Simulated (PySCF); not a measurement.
# SiH2 (SMILES [H][Si][H]): CISD/SBKJC (core potential)

What is the energy change on altering one bond length of SiH2 at CISD/SBKJC (core potential)? 

The calculation is run with PySCF 2.14.0.

9 further runs of the same task are left out: 9 set aside as unsound or not needed.

## (1) The system as given

SiH2: 3 atoms, total charge 0, spin state singlet. SMILES: `[H][Si][H]`. The coordinates come from a GFN2-xTB relaxation.

Bond lengths: Si1–H2 1.486 Å, Si1–H3 1.485 Å. Angles: H2–Si1–H3 97.1°.

## (2) A single-point energy at CISD/SBKJC (core potential)

input.py

```python
# SiH2
from pyscf import gto, scf, ci

molecule = gto.M(
    atom=[
    ('Si', (0.005220, -0.008160, -0.655700)),
    ('H', (1.110230, -0.020010, 0.337410)),
    ('H', (-1.115450, 0.028170, 0.318290)),
],
    max_memory=1860,
    ecp={'Si': 'sbkjc'},
    verbose=4,
    basis='sbkjc',
    spin=0,
)

mf = scf.RHF(molecule)
mf.conv_tol = 1e-10
mf.kernel()
if not mf.converged:
    mf = mf.newton().run(mf.mo_coeff, mf.mo_occ)

cisd = ci.CISD(mf)
cisd.kernel()
etot = cisd.e_tot
print('Final energy', etot)
```

Command:

```console
$ OMP_NUM_THREADS=1 python input.py
```

Standard output:

```text
PySCF version 2.14.0

[INPUT] num. atoms = 3
[INPUT] num. electrons = 6
[INPUT] charge = 0
[INPUT] spin (= nelec alpha-beta = 2S) = 0
[INPUT] symmetry False subgroup None
[INPUT] Mole.unit = angstrom
[INPUT] Symbol           X                Y                Z      unit          X                Y                Z       unit  Magmom
[INPUT]  1 Si     0.005220000000  -0.008160000000  -0.655700000000 AA    0.009864370370  -0.015420165176  -1.239093419877 Bohr   0.0
[INPUT]  2 H      1.110230000000  -0.020010000000   0.337410000000 AA    2.098030635276  -0.037813419753   0.637612491689 Bohr   0.0
[INPUT]  3 H     -1.115450000000   0.028170000000   0.318290000000 AA   -2.107895005646   0.053233584929   0.601480928188 Bohr   0.0

nuclear repulsion = 3.08755062536756
number of shells = 8
number of NR pGTOs = 22
number of NR cGTOs = 12
basis = sbkjc
ecp = {'Si': 'sbkjc'}

******** <class 'pyscf.scf.hf.RHF'> ********
method = RHF
initial guess = minao
damping factor = 0
level_shift factor = 0
DIIS = <class 'pyscf.scf.diis.CDIIS'>
diis_start_cycle = 1
diis_space = 8
diis_damp = 0
SCF conv_tol = 1e-10
SCF conv_tol_grad = None
SCF max_cycles = 50
direct_scf = True
direct_scf_tol = 1e-13
Set gradient conv threshold to 1e-05
Initial guess from minao.
init E= -4.18624622818849
  HOMO = -0.139618686858455  LUMO = -0.015862191024983  gap/eV = 3.36759
cycle= 1 E= -4.78549853452036  delta_E= -0.599  |g|= 0.111  |ddm|= 1.84
  HOMO = -0.340622986745815  LUMO = -0.0190894083203508  gap/eV = 8.74937
cycle= 2 E= -4.79491430302901  delta_E= -0.00942  |g|= 0.0235  |ddm|= 0.281
  HOMO = -0.32210923466441  LUMO = -0.000156560048476972  gap/eV = 8.76078
cycle= 3 E= -4.79531446108564  delta_E= -0.0004  |g|= 0.00385  |ddm|= 0.0621
  HOMO = -0.323134897184875  LUMO = -0.000855654668091788  gap/eV = 8.76966
cycle= 4 E= -4.79532764544392  delta_E= -1.32e-05  |g|= 0.000582  |ddm|= 0.0136
  HOMO = -0.323195635808917  LUMO = -0.000848948172312181  gap/eV = 8.77150
cycle= 5 E= -4.79532799169932  delta_E= -3.46e-07  |g|= 5.48e-05  |ddm|= 0.00281
  HOMO = -0.323195483312765  LUMO = -0.000842365010039758  gap/eV = 8.77168
cycle= 6 E= -4.79532799448051  delta_E= -2.78e-09  |g|= 3.28e-06  |ddm|= 0.000263
  HOMO = -0.323195635973546  LUMO = -0.000842667702812605  gap/eV = 8.77167
cycle= 7 E= -4.7953279944883  delta_E= -7.79e-12  |g|= 2.29e-07  |ddm|= 1.08e-05
  HOMO = -0.323195617920011  LUMO = -0.000842626162103954  gap/eV = 8.77167
Extra cycle  E= -4.79532799448835  delta_E= -4.8e-14  |g|= 6.07e-08  |ddm|= 6.36e-07
converged SCF energy = -4.79532799448835

******** <class 'pyscf.ci.cisd.RCISD'> ********
CISD nocc = 3, nmo = 12
max_cycle = 50
direct = 0
conv_tol = 1e-09
max_cycle = 50
max_space = 12
lindep = 0
nroots = 1
Init t2, MP2 energy = -0.0390555130467771
RCISD converged
E(RCISD) = -4.850719113640845  E_corr = -0.05539111915249674
Final energy -4.850719113640845
```

Wall time 0.46 s (1 thread of Arm Neoverse V2, shared host); peak memory 0.12 GiB.

## (3) The distorted shape

run.py

```python
from pyscf import gto, scf, ci

molecule = gto.Mole()
molecule.atom = '''
Si     1.068702    -0.049745    -2.159345
H      3.156869    -0.072138    -0.282639
H     -2.107895     0.053234     0.601481
'''
molecule.ecp = {'Si': 'sbkjc'}
molecule.unit = 'bohr'
molecule.verbose = 4
molecule.basis = 'sbkjc'
molecule.max_memory = 1860
molecule.build()

myscf = scf.RHF(molecule)
myscf.conv_tol = 1e-10
myscf.kernel()
if not myscf.converged:
    myscf = myscf.newton().run(myscf.mo_coeff, myscf.mo_occ)

cisd = ci.CISD(myscf)
cisd.kernel()
e_final = cisd.e_tot
print('E(%s) = %.9f' % ('CISD', e_final))
```

Command:

```console
$ OMP_NUM_THREADS=1 python run.py
```

Standard output:

```text
PySCF version 2.14.0

[INPUT] num. atoms = 3
[INPUT] num. electrons = 6
[INPUT] charge = 0
[INPUT] spin (= nelec alpha-beta = 2S) = 0
[INPUT] symmetry False subgroup None
[INPUT] Mole.unit = bohr
[INPUT] Symbol           X                Y                Z      unit          X                Y                Z       unit  Magmom
[INPUT]  1 Si     0.565532743665  -0.026323920357  -1.142676164514 AA    1.068702000000  -0.049745000000  -2.159345000000 Bohr   0.0
[INPUT]  2 H      1.670543132660  -0.038173785641  -0.149566117717 AA    3.156869000000  -0.072138000000  -0.282639000000 Bohr   0.0
[INPUT]  3 H     -1.115449997012   0.028170219646   0.318290038001 AA   -2.107895000000   0.053234000000   0.601481000000 Bohr   0.0

nuclear repulsion = 2.56207412419739
number of shells = 8
number of NR pGTOs = 22
number of NR cGTOs = 12
basis = sbkjc
ecp = {'Si': 'sbkjc'}

******** <class 'pyscf.scf.hf.RHF'> ********
method = RHF
initial guess = minao
damping factor = 0
level_shift factor = 0
DIIS = <class 'pyscf.scf.diis.CDIIS'>
diis_start_cycle = 1
diis_space = 8
diis_damp = 0
SCF conv_tol = 1e-10
SCF conv_tol_grad = None
SCF max_cycles = 50
direct_scf = True
direct_scf_tol = 1e-13
Set gradient conv threshold to 1e-05
[... 1 set-up line as earlier in the session ...]
init E= -4.06408074978695
  HOMO = -0.152828799361642  LUMO = -0.00866654604197281  gap/eV = 3.92285
cycle= 1 E= -4.70130612448706  delta_E= -0.637  |g|= 0.204  |ddm|= 1.83
  HOMO = -0.310951997292547  LUMO = -0.055551886568967  gap/eV = 6.94979
cycle= 2 E= -4.73809350390119  delta_E= -0.0368  |g|= 0.0398  |ddm|= 0.513
  HOMO = -0.323152760342003  LUMO = -0.0155495632382685  gap/eV = 8.37031
cycle= 3 E= -4.73905164149807  delta_E= -0.000958  |g|= 0.0105  |ddm|= 0.0731
  HOMO = -0.324872702001106  LUMO = -0.0146727014502752  gap/eV = 8.44097
cycle= 4 E= -4.73919472498273  delta_E= -0.000143  |g|= 0.00213  |ddm|= 0.0404
  HOMO = -0.324794551951536  LUMO = -0.0147890938375501  gap/eV = 8.43568
cycle= 5 E= -4.73920253563449  delta_E= -7.81e-06  |g|= 0.000355  |ddm|= 0.0098
  HOMO = -0.324994921039102  LUMO = -0.014811204005619  gap/eV = 8.44053
cycle= 6 E= -4.73920272415713  delta_E= -1.89e-07  |g|= 5.11e-05  |ddm|= 0.00134
  HOMO = -0.324964110046829  LUMO = -0.0148019357986273  gap/eV = 8.43994
cycle= 7 E= -4.73920272776311  delta_E= -3.61e-09  |g|= 7.38e-06  |ddm|= 0.000225
  HOMO = -0.3249682903963  LUMO = -0.0148010895474797  gap/eV = 8.44008
cycle= 8 E= -4.73920272783238  delta_E= -6.93e-11  |g|= 7.91e-07  |ddm|= 3.93e-05
  HOMO = -0.324968022847291  LUMO = -0.0148012763265612  gap/eV = 8.44007
Extra cycle  E= -4.73920272783303  delta_E= -6.53e-13  |g|= 2.67e-07  |ddm|= 2.38e-06
converged SCF energy = -4.73920272783303

******** <class 'pyscf.ci.cisd.RCISD'> ********
CISD nocc = 3, nmo = 12
max_cycle = 50
direct = 0
conv_tol = 1e-09
max_cycle = 50
max_space = 12
lindep = 0
nroots = 1
Init t2, MP2 energy = -0.0483549810200854
RCISD converged
E(RCISD) = -4.812013689310089  E_corr = -0.07281096147706063
E(CISD) = -4.812013689
```

It took 0.46 s on 1 thread of Arm Neoverse V2, shared host; peak memory 0.13 GiB.

## (4) What came out

Level: CISD/SBKJC (core potential).

| quantity | value |
| --- | --- |
| first shape: total energy | -4.85072 Eh |
| first shape: dipole moment (Hartree–Fock density) | 1.48 D |
| first shape: HOMO energy (Hartree–Fock orbitals) | -8.79 eV |
| first shape: LUMO energy (Hartree–Fock orbitals) | -0.02 eV |
| first shape: HOMO–LUMO gap (Hartree–Fock orbitals) | 8.77 eV |
| first shape: correlation energy | -55.4 mEh |
| distorted shape: total energy | -4.81201 Eh |
| distorted shape: dipole moment (Hartree–Fock density) | 1.68 D |
| distorted shape: HOMO energy (Hartree–Fock orbitals) | -8.84 eV |
| distorted shape: LUMO energy (Hartree–Fock orbitals) | -0.40 eV |
| distorted shape: HOMO–LUMO gap (Hartree–Fock orbitals) | 8.44 eV |
| distorted shape: correlation energy | -72.8 mEh |
| energy change with the Si1–H3 bond stretched from 1.485 to 2.228 Å | 1.053 eV |

**Reading.** One bond (distorted shape) is far stretched, which a spin-restricted single reference describes badly; a broken-symmetry solution may lie lower. With the Si1–H3 bond stretched from 1.485 to 2.228 Å the energy rises by 1.05 eV (24 kcal/mol). The first shape isn't relaxed at this level, so the change isn't measured from a minimum. A restricted reference can't describe the breaking bond well at this length. Mulliken charges (first shape) of the mean-field density run from -0.19 on H2 to +0.37 on Si1; they depend strongly on the basis. Mulliken charges (distorted shape) of the mean-field density run from -0.19 on H2 to +0.35 on Si1.
